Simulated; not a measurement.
System: rock-salt ScN. Method: r²SCAN+rVV10 (PAW).

Settings: plane-wave cutoff 560 eV, 14×14×14 k mesh, Fermi–Dirac smearing 0.01 eV, scalar-relativistic PAW data made under PBE.

Cell (relaxed at this level):

Space group Fm-3m (No. 225); a = 4.4893 Å, b = 4.4893 Å, c = 4.4893 Å, α = 90.00°, β = 90.00°, γ = 90.00°

```
atom  site  symmetry       x       y       z
----  ----  --------  ------  ------  ------
Sc      4a      m-3m  0.0000  0.0000  0.0000
N       4b      m-3m  0.5000  0.5000  0.5000
```
(The calculation used a cell of 2 atoms; values per cell refer to that cell.)

Q: Give the computed Γ–Γ gap, smallest direct gap on the k points sampled and bulk modulus.

A: 
* **Γ–Γ gap**: 2.82 eV
* **smallest direct gap on the k points sampled**: 1.27 eV
* **bulk modulus**: 217 GPa

Static lattice: no zero-point or thermal effects.

Computing time: about 50 core-seconds (a rough figure).
